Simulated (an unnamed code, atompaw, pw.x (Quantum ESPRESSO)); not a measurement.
**From atom to crystal: PAW (atompaw) potential for curium (Cm)**

| Item | Value |
| --- | --- |
| Element | Cm |
| Generator | atompaw 4.2.0.5 |
| Type | PAW |
| Functional | PBE |
| Relativity | scalar-relativistic |
| Frozen core | [Xe] 4f14 5d10 |
| Valence charge | 18 |
| Reference configuration | 5f7 6s2 6p6 6d1 7s2 7p0 |
| Partial waves | 6s (bound): rc 1.75 bohr; 7s (bound): rc 2.55 bohr; 6p (bound): rc 2.60 bohr; 7p (bound, empty): rc 2.60 bohr; 6d (bound): rc 2.60 bohr; 6d channel at 1.95 Ry: rc 2.60 bohr; 5f (bound): rc 1.60 bohr; 5f channel at 0.25 Ry: rc 2.60 bohr |
| Local potential | bessel scheme, radius 2.30 bohr |
| Core correction | smooth core density matched at 1.95 bohr |
| Augmentation charge | besselshape compensation charge, radius 2.40 bohr; PAW radius 2.60 bohr; waves and projectors: custom polynom vanderbiltortho |

Atomic tests: cutoffs needed: 80 Ry and 120 Ry (the cutoffs (Ry, on a coarse ladder) from which the occupation-weighted sum of valence levels, in a spherical-Bessel basis at the reference potential, stays within 10 and 1 mRy of its value at 400 Ry); ghost test: no extra level below or beside the all-electron valence levels (s, p, d, f tested) (spherical-Bessel basis up to 400 Ry, 20 bohr box); lowest eigenvalue of the overlap operator: 0.35 (f channel).

Crystal test: bcc Cm in pw.x 7.5, no spin, 12³ k-points, Fermi–Dirac smearing 0.01 Ry, cutoffs 145/900 Ry. The reference is all-electron LAPW (unnamed code) with the same functional, mesh and smearing; V0 and B0 come from Birch–Murnaghan fits to the pressures at five volumes. Errors are pseudo minus all-electron; Δ is the rms difference of the E(V) curves that follow from these fits, minima aligned, over ±6 % about the mean V0. Mesh and smearing are coarse, so the numbers serve the comparison and aren't converged zero-temperature values; the lattice is a test structure that the element need not adopt. Spin polarisation and strong correlation are left out, which matters for this element.

The all-electron pressure does not pass through zero within these volumes, so pressures are compared.

**Question.** How far does the potential miss the all-electron equation of state?

**Answer.** mean pressure error (GPa): -0.37.

```csv
V (Å³/atom),P all-electron (GPa),P pseudo (GPa)
28.474,-12.71,-13.12
29.224,-12.40,-12.76
29.973,-12.09,-12.44
30.722,-11.78,-12.16
31.472,-11.48,-11.83
```

**Question.** At the middle volume, how do free energy and pressure move when the wave cutoff is lowered (ecutrho held at 900 Ry)?

**Answer.**

```
cutoff (Ry)  shift of F (meV/atom)  shift of P (GPa)
         65                 +322.2             -6.89
         87                  +37.4             -0.03
        116                   +8.3             -0.33
```

The run at the middle volume (72 k-points, 11 iterations) took about 2 min on one core of a shared host (AMD EPYC 9R45 96-Core Processor, 96 threads, 376 GiB, load 49).
